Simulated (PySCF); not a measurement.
Species: C₆H₈.
Geometry (PBE0-D3(BJ)/def2-SVP, Å), atoms numbered from 1 in this order:
```xyz
14
C6H8 angstrom
C     -3.1886   -0.1948    0.2153
C     -1.9770    0.6606    0.4091
C     -0.7262    0.2361    0.3390
C      0.4720   -0.1895    0.2683
C      1.7229   -0.6137    0.1982
C      2.9338    0.2426    0.3924
H     -2.9166   -1.2371    0.0016
H     -3.8055    0.1835   -0.6172
H     -3.8273   -0.1774    1.1144
H     -2.1479    1.7235    0.6267
H      1.8944   -1.6765   -0.0195
H      3.5747    0.2227   -0.5051
H      2.6610    1.2855    0.6024
H      3.5488   -0.1329    1.2275
```

The closed-shell ground state was solved at several levels (PySCF, density fitting, gas phase, non-relativistic). The dipole stays under 0.02 D at every level.

```csv
level,basis functions,total energy (Eh),HOMO (eV),LUMO (eV),gap (eV)
KT2/pcSseg-1,142,-237.5037,-5.42,-1.93,3.49
PBE0/6-31G,70,-233.0198,-6.09,-0.73,5.36
PBE0/def2-TZVP,234,-233.1550,-6.34,-1.11,5.23
KT3/pcSseg-1,142,-237.1915,-5.42,-1.91,3.51
mPW1PW91/pcSseg-1,142,-233.2777,-6.40,-1.14,5.26
BLYP/pcSseg-1,142,-233.2335,-5.23,-1.78,3.45
PBE0/def2-SVP,124,-232.9069,-6.30,-1.03,5.27
```

(1) What might B97-D/pcSseg-1 (142 basis functions) give for the same quantities?

(2) Over all these levels, which gives the widest orbital gap and which the narrowest?

(3) How much does the basis alone move the frontier levels among the 3 PBE0 rows?

## Answers

(1) Total energy -233.1629 Eh, HOMO -5.34 eV, LUMO -1.86 eV, gap 3.48 eV.

(2) PBE0/6-31G (global hybrid, 25 % exact exchange) has the widest, 5.36 eV, and BLYP/pcSseg-1 (GGA) the narrowest, 3.45 eV. Functional and basis both differ between the two, so the spread mixes both effects.

(3) The HOMO by 0.25 eV and the LUMO by 0.38 eV. By rising basis size (HOMO, LUMO in eV): 6-31G -6.09, -0.73; def2-SVP -6.30, -1.03; def2-TZVP -6.34, -1.11.

Note: B97-D ran without an empirical dispersion term, which enters the total energy and its gradient alone.

Wall times with 14 atoms in the input: PBE0/6-31G NMR shielding, 8 s; B97-D/pcSseg-1 NMR shielding, 11 s; KT3/pcSseg-1 NMR shielding, 12 s; KT2/pcSseg-1 NMR shielding, 12 s; BLYP/pcSseg-1 NMR shielding, 14 s; PBE0/def2-SVP NMR shielding, 14 s; PBE0/def2-TZVP NMR shielding, 39 s. They ran on one thread (processor not recorded). The times give a sense of scale, and aren't a controlled comparison.
